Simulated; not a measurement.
in.yaml

```yaml
crystal:
  periodic: [false, false, false]
  atoms:
    - {symbol: C, position_ang: [0.000000, 0.000000, 0.323924]}
    - {symbol: Na, position_ang: [0.000000, 0.000000, -1.631942]}
    - {symbol: H, position_ang: [0.000000, 0.000000, 1.308018]}
basis:
  gaussian: {orbitals: STO-3G}
magnetization: {spin_polarized: true, initial_magnetization: 2}
correlation: {method: bccd_t, electrons: all}
accuracy: high
scf: {omitted_lower_state_checks: [cluster_reference]}
```

```sh
$ dft run in.yaml --threads 1 --pin off --events-out ev --progress --plain --max-ram 2393MiB
```

Problem. Roughly how long does this take on 1 thread of Arm Neoverse V2, shared host, and how much host memory?

Solution. 0.51 s wall and 0.07 GiB.

```
these checks for a lower state are left out or cut short: cluster_reference
242 factors; integrals over basis functions are off by at most 1.6e-8 eV
mean field evaluation 1: about -5377.8816 eV, gradient 1.0e1 eV
mean field evaluation 2: about -5377.8950 eV, gradient 1.0e1 eV
mean field evaluation 4: about -5378.5556 eV, gradient 8.2e-1 eV
mean field evaluation 8: about -5378.5641 eV, gradient 1.0e-4 eV
mean field -5378.56413462 eV, -197.6585862255 hartree, gradient 5.1e-8 eV, S^2 2.030800; 0 other end points of the search recorded, 0 dependent functions left out
reference -5378.56413462 eV, -197.6585862255 hartree; 10, 8 occupied and 5, 7 virtual orbitals, 242 factors
second order -1.58227777 eV of doubles, -0.00000000 eV of singles
cycle   1  -1.71088791 eV  change   -1.3e-1 eV  update   4.1e-2
cycle   2  -1.81310931 eV  change   -1.0e-1 eV  update   1.8e-2
cycle   3  -1.84522841 eV  change   -3.2e-2 eV  update   9.5e-3
cycle   4  -1.85170146 eV  change   -6.5e-3 eV  update   4.2e-3
cycle   5  -1.85246717 eV  change   -7.7e-4 eV  update   1.6e-3
cycle   6  -1.85295594 eV  change   -4.9e-4 eV  update   5.1e-4
cycle   7  -1.85290300 eV  change    5.3e-5 eV  update   1.6e-4
cycle   8  -1.85283196 eV  change    7.1e-5 eV  update   5.1e-5
cycle   9  -1.85281472 eV  change    1.7e-5 eV  update   1.9e-5
cycle  10  -1.85281386 eV  change    8.5e-7 eV  update   5.8e-6
cycle  11  -1.85281570 eV  change   -1.8e-6 eV  update   2.3e-6
cycle  12  -1.85281573 eV  change   -3.4e-8 eV  update   6.2e-7
cycle  13  -1.85281581 eV  change   -7.1e-8 eV  update   1.6e-7
cycle  14  -1.85281577 eV  change    3.7e-8 eV  update   5.3e-8
cycle  15  -1.85281576 eV  change    1.0e-8 eV  update   1.9e-8
cycle  16  -1.85281575 eV  change    4.5e-9 eV  update   1.5e-8
cycle  17  -1.85281564 eV  change    1.2e-7 eV  update   3.6e-8
cycle  18  -1.85281558 eV  change    5.3e-8 eV  update   1.8e-8
cycle  19  -1.85281557 eV  change    1.9e-8 eV  update   9.0e-9
cycle  20  -1.85281556 eV  change    3.3e-9 eV  update   4.0e-9
cycle  21  -1.85281556 eV  change   3.5e-10 eV  update   1.5e-9
perturbative correction -0.06750783 eV, -0.0024808669 hartree
Total energy: -5380.48445801 eV, -197.7291568084 hartree
Checks for a lower state left out: cluster_reference
```
